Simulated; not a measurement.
Compare A (`C#CC(F)CCl`) with its isomer B (`C#CC(C)(F)Cl`).

Program: an electronic-structure code. Geometries: PBE0-D4/def2-TZVP. ΔE: electronic, gas phase. CCSD(T)/CBS adds triple-zeta CCSD(T) − MP2 to the extrapolated MP2 energy (def2 sets, frozen cores). DFT in def2-TZVPP. B3LYP here is the variant with VWN-RPA as its local correlation; programs differ in this. One conformer a species, not always the lowest.

(1) Which is lower in electronic energy at CCSD(T)/CBS, and by how much? (Best estimate.)

(2) Give E(B) − E(A) in kJ/mol with CCSD/def2-TZVPP, B3LYP, CCSD(T)/def2-TZVPP, B3LYP-D4, MP2/def2-TZVPP, HF/def2-TZVPP, r2SCAN-D4. (Best estimate.)

Largest T1 diagnostic: 0.011.

Answers

(1) The calculation gave: B, by 10.2 kJ/mol.

(2) The program gave: CCSD/def2-TZVPP -8.0, B3LYP -9.4, CCSD(T)/def2-TZVPP -10.7, B3LYP-D4 -11.0, MP2/def2-TZVPP -13.5, HF/def2-TZVPP 0.2, r2SCAN-D4 -16.9. None reverses the order clearly.

In def2-TZVPP, CCSD(T) changes the Hartree–Fock value by −10.8 kJ/mol (the triples alone add −2.7 kJ/mol) and MP2 changes it by −13.7 kJ/mol. From PBE to PBE0 (25 % exact exchange), in def2-TZVPP and without D4, E(B) − E(A) moves by +3.6 kJ/mol.

Wall times of runs on species here (10 atoms): PBE0-D4/def2-TZVPP single point (2 runs), 2.9 to 3.6 s each; CCSD(T)/def2-TZVPP single point (2 runs), 3 to 3.9 min each. They ran on 4 threads of Arm Neoverse V1. The hosts were shared, and the program was a development build.
